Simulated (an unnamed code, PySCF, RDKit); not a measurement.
Noncovalent pair: HCl (SMILES Cl) (first 2 atoms) with HCl (SMILES Cl); geometry from B3LYP-D3(BJ)/def2-TZVP, rigid monomers moved along the line of their centres of mass till Cl1···H4 is 2.86 Å.
(charge 0, multiplicity 1):
```
atom    x (Å)    y (Å)    z (Å)
----  -------  -------  -------
Cl     0.1615   0.4701   0.0703
H     -0.6097  -0.4458  -0.3928
Cl    -0.7746  -1.1269   3.7525
H     -0.3550  -0.4815   2.7195
```

Monomers are frozen at their geometry in the pair; levels with a basis set take the counterpoise correction. Rows marked so take none. RDKit's UFF carries no charges.

Rows in 3-21G carry no dispersion term and start afresh at each structure.

Run with the unnamed code (Gaussian orbitals); PySCF for 3-21G rows; RDKit for the force fields.

One of these levels gives -96.3 meV for the interaction energy. Which?
A) B3LYP/3-21G (no counterpoise)
B) PBE/def2-TZVPPD
C) UFF

A, B3LYP/3-21G (no counterpoise). The others give -4.9 (UFF), -69.0 (PBE/def2-TZVPPD)

The unnamed code is a quantum-chemistry and plane-wave program.
